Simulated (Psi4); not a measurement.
# BHO2 (oxoborinic acid): BCCD(T)/3-21G

Aim: the energy difference between two shapes of BHO2 (oxoborinic acid) at BCCD(T)/3-21G, from 2 runs. 

Program for the calculation: Psi4 1.11.

**1. The structure to begin with**

BHO2: 4 atoms, total charge 0, spin state singlet. As SMILES, `O=BO`. Geometry: relaxed at PBE0-D4/def2-TZVP.

Bond lengths: O1–B2 1.210 Å, B2–O3 1.322 Å, O3–H4 0.960 Å. Angles: O1–B2–O3 177.5°, B2–O3–H4 117.0°.

**2. Energy and gradient at BCCD(T)/3-21G**

job.dat

```
memory 1600 mb

molecule m {
  0 1
  O     -1.555100     0.523500     0.428500
  B     -0.423900     0.132000     0.248600
  O      0.816700    -0.302000     0.108600
  H      1.162300    -0.353500    -0.785700
  no_reorient
  no_com
}

set globals {
  reference rhf
  scf_type  pk
}

energy_value, wavefunction = gradient("bccd(t)/3-21G", return_wfn=True)
```

Launch:

```
$ psi4 -i job.dat -o job.out -n 1
```

job.out (excerpt; [...] marks lines left out):

```text
[...]
  Running in c1 symmetry.
[...]
  Nuclear repulsion =   54.005576575383920
[...]
  Multiplicity = 1
[...]
  Nalpha       = 11
  Nbeta        = 11
[...]
    Number of basis functions: 29
[...]
   @RHF iter   1:  -173.96853987665534   -8.87816e-01   1.95919e-02 ADIIS/DIIS
[...]
      * MP2 total energy                      = -174.409408664074391
[...]
      * CCSD total energy                     = -174.408479259871086
[...]
   @RHF iter  15:  -174.10474402907914    8.52651e-14   9.05600e-11 DIIS
[...]
    Orbital Energies [Eh]
    ---------------------
    Doubly Occupied:
       1A    -20.531645     2A    -20.443958     3A     -7.643788
       4A     -1.430310     5A     -1.317808     6A     -0.804306
       7A     -0.635215     8A     -0.611817     9A     -0.590475
      10A     -0.483290    11A     -0.475953
[...]
  @RHF Final Energy:  -174.10474402907914
   => Energetics <=
    Nuclear Repulsion Energy =             54.0189974555789121
    One-Electron Energy =                -346.3103533962084839
    Two-Electron Energy =                 118.1866119115504290
    Total Energy =                       -174.1047440290791428
[...]
 Multipole Moments:
 ------------------------------------------------------------------------------------
     Multipole            Electronic (a.u.)      Nuclear  (a.u.)        Total (a.u.)
 ------------------------------------------------------------------------------------
 L = 1.  Multiply by 2.5417464519 to convert [e a0] to [Debye]
 Dipole X            :         14.1740626          -12.9726983            1.2013643
 Dipole Y            :         -4.2791291            3.9279243           -0.3512049
 Dipole Z            :         -9.9731214            8.9861784           -0.9869431
 Magnitude           :                                                    1.5939503
[...]
      * CCSD total energy                     = -174.406448008979510
[...]
      * MP2 total energy                      = -174.426722454418240
[...]
      * CCSD total energy                     = -174.406448033261881
[...]
      * CCSD(T) total energy                  = -174.418599416608060
[...]
```

It took 95 s on 1 thread of Intel Xeon Platinum 8375C at 2.90GHz (Ice Lake), shared host; peak memory 0.2 GiB.

**3. The distorted shape at the same level**

input.in

```
memory 1600 MB

molecule mol {
  0 1
  O     -1.557071     0.463063     0.454862
  B     -0.422565     0.161431     0.265969
  O      0.805076    -0.326759     0.099198
  H      1.139082    -0.344802    -0.817122
  no_reorient
  no_com
}

set reference rhf
set scf_type pk

energy_value, wavefunction = gradient('bccd(t)/3-21G', return_wfn=True)
```

Launch:

```
$ psi4 input.in input.out -n 1
```

input.out (excerpt; [...] marks lines left out):

```text
[...]
  Running in c1 symmetry.
[...]
  Nuclear repulsion =   54.214590342062714
[...]
  Multiplicity = 1
[...]
  Nalpha       = 11
  Nbeta        = 11
[...]
    Number of basis functions: 29
[...]
   @RHF iter   1:  -173.96760874577740   -8.83145e-01   1.95672e-02 ADIIS/DIIS
[...]
      * MP2 total energy                      = -174.406199439808887
[...]
      * CCSD total energy                     = -174.405828782959986
[...]
   @RHF iter  15:  -174.10283689485377    1.13687e-13   8.41437e-11 DIIS
[...]
    Orbital Energies [Eh]
    ---------------------
    Doubly Occupied:
       1A    -20.529365     2A    -20.445172     3A     -7.639679
       4A     -1.420779     5A     -1.329085     6A     -0.791770
       7A     -0.631312     8A     -0.608794     9A     -0.595526
      10A     -0.490582    11A     -0.481326
[...]
  @RHF Final Energy:  -174.10283689485377
   => Energetics <=
    Nuclear Repulsion Energy =             54.2276440472272867
    One-Electron Energy =                -346.7341800821968150
    Two-Electron Energy =                 118.4036991401157906
    Total Energy =                       -174.1028368948537377
[...]
 Multipole Moments:
 ------------------------------------------------------------------------------------
     Multipole            Electronic (a.u.)      Nuclear  (a.u.)        Total (a.u.)
 ------------------------------------------------------------------------------------
 L = 1.  Multiply by 2.5417464519 to convert [e a0] to [Debye]
 Dipole X            :         14.3861746          -13.2094447            1.1767299
 Dipole Y            :         -3.1132416            2.9343827           -0.1788589
 Dipole Z            :        -10.3395163            9.3473297           -0.9921866
 Magnitude           :                                                    1.5495541
[...]
      * CCSD total energy                     = -174.403968115137815
[...]
      * MP2 total energy                      = -174.422837624124554
[...]
      * CCSD total energy                     = -174.403968133526234
[...]
      * CCSD(T) total energy                  = -174.415694549678904
[...]
```

Wall time 1.8 min (1 thread of Intel Xeon Platinum 8375C at 2.90GHz (Ice Lake), shared host); peak memory 0.2 GiB.

**4. Summary of results**

Level: BCCD(T)/3-21G.

```
                                 quantity          value
                first shape: total energy  -174.41874 Eh
          first shape: correlation energy     -314.0 mEh
    first shape: largest force on an atom     3.159 eV/Å
            distorted shape: total energy  -174.41576 Eh
      distorted shape: correlation energy     -313.0 mEh
distorted shape: largest force on an atom     5.401 eV/Å
   energy change with the atoms displaced       0.081 eV
```

In words: With the atoms displaced the energy rises by 0.08 eV (1.9 kcal/mol). The first shape isn't relaxed at this level, so the change isn't measured from a minimum. The largest force (first shape) is 3.16 eV/Å: the shape isn't a stationary point for this species at this level.
